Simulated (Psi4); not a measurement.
# CH3NO (SMILES NC=O) at HF/def2-TZVP

What is the energy change on altering one bond length of CH3NO at HF/def2-TZVP? 

The results are computed with Psi4 1.11.

1 further run of the same task is left out (set aside as unsound or not needed). Runs told in other sessions of the task aren't counted.

## 1. The structure to begin with

CH3NO has 6 atoms, charge 0, and is taken as a singlet. As SMILES, `NC=O`. Geometry: relaxed at PBE0-D4/def2-TZVP. This is one conformer, not always the lowest.

Bond lengths: N1–C2 1.351 Å, C2–O3 1.206 Å, N1–H4 1.006 Å, N1–H5 1.003 Å, C2–H6 1.107 Å. Angles: N1–C2–O3 125.0°, N1–C2–H6 112.3°, O3–C2–H6 122.7°, C2–N1–H4 119.3°, C2–N1–H5 121.3°, H4–N1–H5 119.4°.

## 2. A single-point energy at HF/def2-TZVP

ch3no.inp reads:

```
memory 2200 mb

molecule {
  0 1
  N
  C 1 r2
  O 2 r3 1 a3
  H 1 r4 2 a4 3 d4
  H 1 r5 4 a5 2 d5
  H 2 r6 3 a6 1 d6

  r2 = 1.350909
  r3 = 1.205971
  a3 = 124.96241
  r4 = 1.006169
  a4 = 119.30457
  d4 = 0.02425
  r5 = 1.003286
  a5 = 119.41821
  d5 = -179.94362
  r6 = 1.107154
  a6 = 122.7117
  d6 = -179.99562
  symmetry c1
}

set {
  basis         def2-TZVP
  puream        true
  e_convergence 1e-09
  d_convergence 1e-08
  scf_type      pk
}

E, wfn = energy("scf", return_wfn=True)
print_variables()
```

On the command line:

```bash
$ psi4 -n 1 ch3no.inp ch3no.out
```

ch3no.out:

```text
[...]
  Running in c1 symmetry.
[...]
  Nuclear repulsion =   71.534475721121837
[...]
  Multiplicity = 1
[...]
  Nalpha       = 12
  Nbeta        = 12
[...]
    Number of basis functions: 111
[...]
   @RHF iter   1:  -168.88963464477419   -6.11299e-01   4.72981e-03 ADIIS/DIIS
[...]
   @RHF iter  12:  -169.00788207454292   -7.02016e-12   4.18146e-09 DIIS
[...]
    Orbital Energies [Eh]
    ---------------------
    Doubly Occupied:
       1A    -20.524801     2A    -15.592708     3A    -11.352355
       4A     -1.388565     5A     -1.222008     6A     -0.850907
       7A     -0.753274     8A     -0.675045     9A     -0.609429
      10A     -0.574522    11A     -0.435629    12A     -0.422680
[...]
  @RHF Final Energy:  -169.00788207454292
   => Energetics <=
    Nuclear Repulsion Energy =             71.5344757211218365
    One-Electron Energy =                -372.2808666873582979
    Two-Electron Energy =                 131.7385088916935274
    Total Energy =                       -169.0078820745429198
[...]
 Multipole Moments:
 ------------------------------------------------------------------------------------
     Multipole            Electronic (a.u.)      Nuclear  (a.u.)        Total (a.u.)
 ------------------------------------------------------------------------------------
 L = 1.  Multiply by 2.5417464519 to convert [e a0] to [Debye]
 Dipole X            :          0.0001270           -0.0006971           -0.0005701
 Dipole Y            :         -0.7925409            1.8615919            1.0690510
 Dipole Z            :          1.0820440           -2.3822423           -1.3001983
 Magnitude           :                                                    1.6832664
[...]
```

It took 5.7 s on 1 thread of Intel Xeon Platinum 8375C at 2.90GHz (Ice Lake), shared host; peak memory 0.48 GiB.

## 3. The distorted shape

ch3no.py reads:

```python
import psi4

psi4.set_memory(2200000000)
psi4.set_num_threads(1)
psi4.set_output_file('output.dat', False)

geom = psi4.geometry("""
N      1.035668     0.177877    -0.094793
C      0.765698     1.330547     0.555917
O     -0.327942     1.671587     0.932757
H     -0.614220    -1.231790    -0.531520
H      1.968708    -0.050643    -0.384273
H      1.671838     1.947007     0.713007
symmetry c1
""")

psi4.set_options(dict(puream=True, e_convergence=1e-09, d_convergence=1e-08, scf_type='pk'))

e_tot, wfn = psi4.energy('scf/def2-TZVP', return_wfn=True)
print(f'total energy {e_tot:.8f} hartree = {e_tot * 27.211386:.5f} eV')
```

On the command line:

```bash
$ python ch3no.py
```

output.dat:

```text
[...]
  Running in c1 symmetry.
[...]
  Nuclear repulsion =   68.452132503053434
[...]
  Multiplicity = 1
[...]
  Nalpha       = 12
  Nbeta        = 12
[...]
    Number of basis functions: 111
[...]
   @RHF iter   1:  -168.55244995671615   -7.15046e-01   5.26580e-03 ADIIS/DIIS
[...]
   @RHF iter  14:  -168.75759472201639   -5.96856e-12   7.02173e-09 DIIS
[...]
    Orbital Energies [Eh]
    ---------------------
    Doubly Occupied:
       1A    -20.519199     2A    -15.618629     3A    -11.351039
       4A     -1.379517     5A     -1.178638     6A     -0.809650
       7A     -0.726660     8A     -0.621098     9A     -0.565782
      10A     -0.458203    11A     -0.409654    12A     -0.408661
[...]
  @RHF Final Energy:  -168.75759472201639
   => Energetics <=
    Nuclear Repulsion Energy =             68.4521325030534342
    One-Electron Energy =                -366.3259927133819929
    Two-Electron Energy =                 129.1162654883121377
    Total Energy =                       -168.7575947220163926
[...]
 Multipole Moments:
 ------------------------------------------------------------------------------------
     Multipole            Electronic (a.u.)      Nuclear  (a.u.)        Total (a.u.)
 ------------------------------------------------------------------------------------
 L = 1.  Multiply by 2.5417464519 to convert [e a0] to [Debye]
 Dipole X            :         -0.5320992            1.4888116            0.9567123
 Dipole Y            :          1.1812646           -2.2364464           -1.0551818
 Dipole Z            :          0.7136368           -1.4392196           -0.7255828
 Magnitude           :                                                    1.5984923
[...]
```

The script printed:

```text
total energy -168.75759472 hartree = -4592.12805 eV
```

It took 5.7 s on 1 thread of Intel Xeon Platinum 8375C at 2.90GHz (Ice Lake), shared host; peak memory 0.48 GiB.

## 4. Summary of results

At HF/def2-TZVP:

| quantity | value |
| --- | --- |
| first shape: total energy | -169.00788 Eh |
| first shape: dipole moment | 4.28 D |
| first shape: HOMO energy | -11.50 eV |
| first shape: LUMO energy | 3.46 eV |
| first shape: HOMO–LUMO gap | 14.96 eV |
| distorted shape: total energy | -168.75759 Eh |
| distorted shape: dipole moment | 4.06 D |
| distorted shape: HOMO energy | -11.12 eV |
| distorted shape: LUMO energy | -1.95 eV |
| distorted shape: HOMO–LUMO gap | 9.17 eV |
| energy change with the N1–H4 bond stretched from 1.006 to 2.214 Å | 6.811 eV |

In words: One bond (distorted shape) is far stretched, which a spin-restricted single reference describes badly; a broken-symmetry solution may lie lower. With the N1–H4 bond stretched from 1.006 to 2.214 Å the energy rises by 6.81 eV (657 kJ/mol). The first shape isn't relaxed at this level, so the change isn't measured from a minimum. A restricted reference can't describe the breaking bond well at this length.
